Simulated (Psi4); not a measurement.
**H3Na3 ((NaH)3 ring) at 3 levels**

Aim: a comparison of 3 runs (B3LYP/6-31G*, BHandH/6-31G*, SCS-MP2/def2-SVP) of H3Na3 ((NaH)3 ring). 

The calculation is run with Psi4 1.11.

## 1. The molecule

H3Na3: 6 atoms, total charge 0, spin state singlet. The shape comes from GFN2-xTB, which is rough for such elements, and wasn't checked as a minimum.

Bond lengths: Na1–H2 1.721 Å, H2–Na3 1.720 Å, Na3–H4 1.720 Å, H4–Na5 1.719 Å, Na1–H6 1.721 Å, Na5–H6 1.721 Å. Angles: Na1–H2–Na3 124.4°, Na3–H4–Na5 124.6°, Na1–H6–Na5 124.4°, H2–Na1–H6 115.6°, H2–Na3–H4 115.5°, H4–Na5–H6 115.5°.

## 2. Energy and gradient at B3LYP/6-31G(d) (Cartesian functions) (run 1)

calc.inp reads:

```
memory 1600 MB

molecule m {
  0 1
  Na     0.69855616     1.96608996    -2.58397371
  H      3.01481237     0.41371774    -0.90924172
  Na     2.45180626    -1.55070926     1.61894727
  H     -0.66818826    -1.88103338     2.46497765
  Na    -3.15075926    -0.42428131     0.96092573
  H     -2.34622726     1.47621625    -1.55163522
  units bohr
  symmetry c1
}

set basis 6-31G*
set reference rks
set puream false
set e_convergence 1e-09
set d_convergence 1e-08
set scf_type pk
set dft_radial_points 99
set dft_spherical_points 590

e, wfn = gradient('b3lyp', return_wfn=True)
oeprop(wfn, 'MAYER_INDICES', 'WIBERG_LOWDIN_INDICES', 'DIPOLE')
```

Command:

```bash
$ psi4 calc.inp calc.out -n 1
```

calc.out:

```text
Psi4 1.11 release

gradient() will perform analytic gradient computation.

   => Loading Basis Set <=

    Name: 6-31G*
    Role: ORBITAL
    Keyword: BASIS

         ---------------------------------------------------------
                                   SCF
                              RKS Reference
                        1 Threads,   1525 MiB Core
         ---------------------------------------------------------

  ==> Geometry <==

    Molecular point group: c1
    Full point group: C1

[... 148 lines left out ...]
   @RKS iter   4:  -488.62007883881802   -5.10257e-04   1.48566e-05 DIIS
[... 37 lines left out ...]
  @RKS Final Energy:  -488.62007991935383
[... 9 lines left out ...]
    Total Energy =                       -488.6200799193538273
[... 140 lines left out ...]
 Dipole Z            :         -0.0085327            0.0040682           -0.0044645
[... 50 lines left out ...]
                 6

    1     0.48819227486574
    2     0.00878234538683
    3     0.03777678306647
    4     0.00736275296691
    5     0.47921311265882
    6     0.00000000000000

  Atomic Valences:

 #  #
 Irrep: 1
      1:    1.660568377484568
      2:    1.022483847895532
      3:    1.677956414262830
      4:    1.021647042308285
      5:    1.653333281547228
      6:    1.021327268944777

    Psi4 run time: 0:00:07.36
```

It took 8.4 s on 1 thread of INTEL XEON PLATINUM 8581C at 2.30GHz (Emerald Rapids), shared host; peak memory 0.81 GiB.

## 3. The polarisability at BHandH/6-31G(d) (density fitting, Cartesian functions) (run 2)

h3na3.dat reads:

```
memory 1600 MB

molecule geom {
  0 1
  Na     0.369660     1.040410    -1.367380
  H      1.595370     0.218930    -0.481150
  Na     1.297440    -0.820600     0.856710
  H     -0.353590    -0.995400     1.304410
  Na    -1.667310    -0.224520     0.508500
  H     -1.241570     0.781180    -0.821090
  units angstrom
  symmetry c1
  no_reorient
  no_com
}

set globals {
  basis 6-31G*
  scf_type disk_df
  df_scf_guess false
  damping_percentage 60
  maxiter 50
}

E, wfn = properties('bhandh', properties=['dipole_polarizabilities'], return_wfn=True)
```

Command:

```bash
$ psi4 h3na3.dat h3na3.out -n 1
```

h3na3.out:

```text
Psi4 1.11 release

   => Loading Basis Set <=

    Name: 6-31G*
    Role: ORBITAL
    Keyword: BASIS

         ---------------------------------------------------------
                                   SCF
                              RKS Reference
                        1 Threads,   1525 MiB Core
         ---------------------------------------------------------

  ==> Geometry <==

    Molecular point group: c1
    Full point group: C1

    Geometry (in Angstrom), charge = 0, multiplicity = 1:

[... 144 lines left out ...]
                           Total Energy        Delta E     RMS |[F,P]|
[... 10 lines left out ...]
   @DF-RKS iter   9:  -486.61075440989629   -7.88267e-03   6.81327e-05 DIIS/DAMP=60%
[... 9 lines left out ...]
   @DF-RKS iter  19:  -486.62206452991200   -3.45570e-04   7.41362e-07 DIIS/DAMP=60%
[... 43 lines left out ...]
    One-Electron Energy =                -865.4716999811660116
[... 37 lines left out ...]
    Convergence         =   1.000E-06
[... 11 lines left out ...]
    Solver has converged.

   ==> Response Properties <==

    => Dipole polarizabilities <=

              X          Y          Z
    ----- ---------- ---------- ----------
      X     59.37156   -0.61701   -0.49891
      Y     -0.61702   53.82190   -4.46693
      Z     -0.49892   -4.46693   55.93563

	total time  =          7 seconds =       0.12 minutes

    Psi4 run time: 0:00:07.70
```

It took 8.7 s on 1 thread of INTEL XEON PLATINUM 8581C at 2.30GHz (Emerald Rapids), shared host; peak memory 0.44 GiB.

## 4. A single-point energy at SCS-MP2/def2-SVP (Cholesky decomposition) (run 3)

input.inp reads:

```
memory 1600 MB

molecule geom {
  0 1
  Na     0.369660     1.040410    -1.367380
  H      1.595370     0.218930    -0.481150
  Na     1.297440    -0.820600     0.856710
  H     -0.353590    -0.995400     1.304410
  Na    -1.667310    -0.224520     0.508500
  H     -1.241570     0.781180    -0.821090
}

set {
  basis         def2-SVP
  reference     rhf
  scf_type      cd
  freeze_core   true
  mp2_type      df
  screening     schwarz
  r_convergence 1e-05
  puream        true
}

E, wfn = energy('scs-mp2', return_wfn=True)
```

Command:

```bash
$ psi4 input.inp input.out -n 1
```

input.out:

```text
Psi4 1.11 release

   => Loading Basis Set <=

    Name: DEF2-SVP
    Role: ORBITAL
    Keyword: BASIS

         ---------------------------------------------------------
                                   SCF
                              RHF Reference
                        1 Threads,   1525 MiB Core
         ---------------------------------------------------------

  ==> Geometry <==

    Molecular point group: c1
    Full point group: C1

    Geometry (in Angstrom), charge = 0, multiplicity = 1:

[... 79 lines left out ...]
   @RHF iter   2:  -487.03119632019042   -2.24912e-02   2.44018e-04 ADIIS/DIIS
[... 30 lines left out ...]
    Final Occupation by Irrep:
[... 29 lines left out ...]
 Dipole Z            :         -0.0091659            0.0040682           -0.0050977
[... 122 lines left out ...]
  PCG_CONVERGENCE               => (empty)
[... 77 lines left out ...]
	MP2 Total Energy (a.u.)            :  -487.09836366894137
[... 2 lines left out ...]
	total time  =          0 seconds =       0.00 minutes

    Psi4 run time: 0:00:01.09
```

It took 1.9 s on 1 thread of INTEL XEON PLATINUM 8581C at 2.30GHz (Emerald Rapids), shared host; peak memory 0.24 GiB.

## 5. The series

| run | level | task | integrals | integral approximation | energy (Eh) | dipole moment (D) | HOMO energy (eV) | LUMO energy (eV) | wall time |
| --- | --- | --- | --- | --- | --- | --- | --- | --- | --- |
| 1 | B3LYP/6-31G* (Cartesian functions) | gradient | pk | none | -488.620080 | 0.03 | -5.26 | -0.21 | 8.4 s |
| 2 | BHandH/6-31G* (density fitting, Cartesian functions) | polarizability | disk_df | program's default | -486.621989 | 0.03 | -6.33 | 0.38 | 8.7 s |
| 3 | SCS-MP2/def2-SVP (Cholesky decomposition) | energy | cd | Cholesky | -487.110708 | – | -8.11 | 1.34 | 1.9 s |

## 6. Outcome

| quantity | value |
| --- | --- |
| run 3: total energy | -487.11071 Eh |
| run 3: HOMO energy (Hartree–Fock orbitals) | -8.11 eV |
| run 3: LUMO energy (Hartree–Fock orbitals) | 1.34 eV |
| run 3: HOMO–LUMO gap (Hartree–Fock orbitals) | 9.45 eV |
| run 3: correlation energy (15 core orbitals frozen) | -79.1 mEh |

**Reading.** Totals of different functionals can't be ranked against each other. All runs together took 19 s, the longest 8.7 s.
